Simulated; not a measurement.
# Isomers

Structures of C₂H₄OS, closed shell, relaxed at PBE0-D4/def2-TZVP (vibrations not checked; lower isomers may exist, and structures with a doubtful reference or unclear bonds are left out). Computed with an electronic-structure code (basis: def2-TZVPP); correlated methods freeze the cores. B3LYP uses VWN-RPA correlation.

Rank them by CCSD(T) energy, lowest first, and give each one's height above the lowest. Links in brackets join atoms within 1.22 times the sum of their covalent radii (1.1 for two metals). (An estimate is asked for; the value comes from the calculation.)
A.
C₂H₄OS (SC1CO1)
```
8
angstrom
S -1.5610 0.6354 -0.6652
C -0.0005 0.3910 0.1498
C 0.4986 -0.9711 0.2931
O 1.1045 -0.0553 -0.6035
H -1.3169 1.8909 -1.0756
H 0.2391 1.1276 0.9114
H 1.0868 -1.2355 1.1676
H -0.0505 -1.7830 -0.1775
```
B.
C₂H₄OS ([CH3][O][C][SH])
```
8
angstrom
C 0.2569 0.7510 -0.4945
O -0.4768 0.1178 0.5629
C -0.4542 -1.1541 0.8184
S 0.4859 -2.2411 -0.1129
H 0.0146 1.8089 -0.4293
H -0.0571 0.3544 -1.4617
H 1.3288 0.6033 -0.3511
H 1.1501 -1.5632 -1.0931
```
C.
C₂H₄OS (CC(=O)S)
```
8
angstrom
C 0.1241 0.9945 -0.1250
C -0.1028 -0.4797 -0.2996
O -0.3032 -1.0174 -1.3497
S -0.0431 -1.3763 1.2513
H 1.1000 1.1714 0.3326
H -0.6337 1.4136 0.5408
H 0.0754 1.4813 -1.0972
H -0.2778 -2.5678 0.6797
```
D.
C₂H₄OS (O=CCS)
```
8
angstrom
O -1.8335 -0.6817 0.1490
C -0.8052 -0.2656 0.6055
C 0.1435 0.6184 -0.1499
S 1.6839 -0.2960 -0.4211
H -0.4630 -0.5502 1.6220
H -0.2978 0.9588 -1.0856
H 0.4281 1.4782 0.4623
H 1.1440 -1.2620 -1.1822
```

The calculation gives: C (0.00 kcal/mol), D (12.70 kcal/mol), A (35.80 kcal/mol), B (65.05 kcal/mol). Heights count from the lowest.

Do PBE-D4, r2SCAN-D4, PBE0-D4, B3LYP-D4, wB97M-V, HF, MP2 give the same order? (Judge from chemistry; the calculation decides.)

The calculation gives: All do.

The T1 diagnostic stays at or below 0.019. The restricted Hartree–Fock reference is unstable towards an unrestricted one at one or more of these structures.

For scale, one of the runs: CCSD(T)/def2-TZVPP, 191 basis functions, launched by `dft run in.yaml --threads 2 --pin off --events-out ev --progress --plain --max-ram 4352MiB`. The run took 72 s on 2 CPU threads of an Arm Neoverse V1 (shared host), with 2.1 GiB of host memory at its peak.
